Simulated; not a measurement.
Input file:

```yaml
crystal:
  periodic: [false, false, false]
  atoms:
    - {symbol: Zr, position_ang: [0.000000, -0.300016, 0.000000]}
    - {symbol: N, position_ang: [0.000000, 0.976983, -1.477033]}
    - {symbol: N, position_ang: [0.000000, 0.976983, 1.477033]}
basis:
  gaussian: {orbitals: def2-TZVPP}
total_charge: 1
magnetization: {spin_polarized: false, initial_magnetization: 5}
correlation: {method: ccsd_t, electrons: outside_noble_gas}
output: {forces: true}
```

```sh
$ dft run in.yaml --threads 2 --pin off --events-out ev --progress --plain --max-ram 24576MiB --backend cuda --devices 0, --max-vram 18GiB
```

The program prints:

```
780 factors; integrals over basis functions are off by at most 5.0e-4 eV
mean field evaluation 1: about -4209.3579 eV, gradient 4.0e1 eV
mean field evaluation 2: about -4209.3720 eV, gradient 4.0e1 eV
mean field evaluation 4: about -4215.0540 eV, gradient 5.6e0 eV
mean field evaluation 8: about -4215.4630 eV, gradient 7.3e-1 eV
mean field evaluation 16: about -4215.4836 eV, gradient 5.8e-2 eV
mean field evaluation 32: about -4218.4916 eV, gradient 2.5e-1 eV
mean field evaluation 64: about -4215.3412 eV, gradient 1.3e-1 eV
mean field evaluation 96: about -4215.3438 eV, gradient 1.8e-5 eV
mean field evaluation 128: about -4215.4839 eV, gradient 6.3e-3 eV
mean field evaluation 160: about -4218.6450 eV, gradient 4.2e-1 eV
...
cycle  18  -12.66503070 eV  change    4.3e-6 eV  update   1.0e-5
cycle  19  -12.66504289 eV  change   -1.2e-5 eV  update   6.6e-6
cycle  20  -12.66503841 eV  change    4.5e-6 eV  update   4.7e-6
cycle  21  -12.66503870 eV  change   -2.9e-7 eV  update   3.4e-6
cycle  22  -12.66503717 eV  change    1.5e-6 eV  update   2.5e-6
cycle  23  -12.66503995 eV  change   -2.8e-6 eV  update   1.8e-6
cycle  24  -12.66504044 eV  change   -5.0e-7 eV  update   1.3e-6
cycle  25  -12.66503889 eV  change    1.6e-6 eV  update   7.4e-7
cycle  26  -12.66503956 eV  change   -6.7e-7 eV  update   4.3e-7
cycle  27  -12.66504298 eV  change   -3.4e-6 eV  update   3.9e-7
perturbative correction -0.98387023 eV, -0.0361565639 hartree
WARN: these amplitudes may be one of several solutions (largest doubles amplitude 0.15, level shift 6.92 eV)
the calculation of the forces begins
Total energy: -4229.10544509 eV, -155.4167585166 hartree
Atom 0 at     0.000000    -0.300016     0.000000 Å, force    -0.000000    -0.505604    -0.000000 eV/Å
Atom 1 at     0.000000     0.976983    -1.477033 Å, force    -0.000000     0.252802    -0.731003 eV/Å
Atom 2 at     0.000000     0.976983     1.477033 Å, force    -0.000000     0.252802     0.731003 eV/Å
Dipole moment:    -0.000000    -0.836575     0.000000 e Å
```

Forces (eV/Å):
```
Zr   0.000 -0.506  0.000
N    0.000  0.253 -0.731
N    0.000  0.253  0.731
```

Ran on 2 threads of AMD EPYC 7R13 with a shared H100 80 GB, shared host: 83 s wall, 1.1 GiB peak host memory.
